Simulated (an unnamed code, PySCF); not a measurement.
Species: C5H9O, charge 0, multiplicity 2. It need not be the lowest isomer of its formula. SMILES: [CH2]CC(=O)CC
Structure (B3LYP-D3(BJ)/def2-TZVP (unnamed code) minimum search):
```xyz
15

C     -2.2872     0.2100     0.4328
C     -1.4100    -0.7550    -0.2755
C     -0.0023    -0.1460    -0.4326
O      0.3194     0.4243    -1.4456
C      0.9198    -0.2852     0.7613
C      2.2080     0.5145     0.6457
H     -2.6820     1.0661    -0.0954
H     -2.4188     0.1652     1.5044
H     -1.3355    -1.6936     0.2789
H     -1.7749    -0.9580    -1.2837
H      0.3528    -0.0089     1.6560
H      1.1298    -1.3559     0.8736
H      2.8386     0.3566     1.5216
H      1.9969     1.5808     0.5610
H      2.7684     0.2231    -0.2419
```
Charge 0, spin multiplicity 2.


Quantity: enthalpy of formation at 298 K (from the atomisation energy, B3LYP-D3(BJ)/def2-TZVP harmonic zero-point and thermal terms from PySCF, and the atoms' enthalpies of formation in the G2/97 table; no spin-orbit terms, and no core term in the frozen-core levels), in kcal/mol. Correlated levels leave the core frozen unless marked. Open shells are spin-unrestricted. No spin-orbit coupling. No relativistic terms. The coupled-cluster limit lacks core correlation, which all-electron functionals hold. CBS marks a two-point X^-3 extrapolation of the correlation energy; Hartree-Fock from the larger set. The bracket is a focal-point correction in the basis named.

```tsv
level	program	enthalpy of formation at 298 K (kcal/mol)	minus last row
HF/STO-3G	unnamed code	157.5	167.4
HF/cc-pVDZ	unnamed code	378.8	388.7
B3LYP-D3(BJ)/def2-TZVPD	unnamed code + dftd3	-14.5	-4.6
PBE0-D3(BJ)/def2-TZVP	unnamed code + dftd3	-25.1	-15.2
PBE0-D4/def2-TZVP	unnamed code + dftd4	-24.6	-14.7
MP2/6-31G	unnamed code	183.4	193.3
RI-MP2/CBS(cc-pVTZ,cc-pVQZ)+[CCSD(T)-MP2]/cc-pVTZ	unnamed code	-9.9	0.0
```
